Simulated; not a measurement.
# How the surface energy of the (0001) face of hcp Lu moves with the method

No measured value is used here.

```csv
level (code),value (J/m²)
PBE,1.15
PBEsol,1.29
r²SCAN,1.28
```

Density-functional levels without +SOC have no spin–orbit coupling. Computed faces are unreconstructed. Each level is taken at its own relaxed cell. The program's density-functional and Hartree–Fock values are scalar-relativistic unless marked +SOC, with PAW data made under PBE.

The program is a first-principles code.
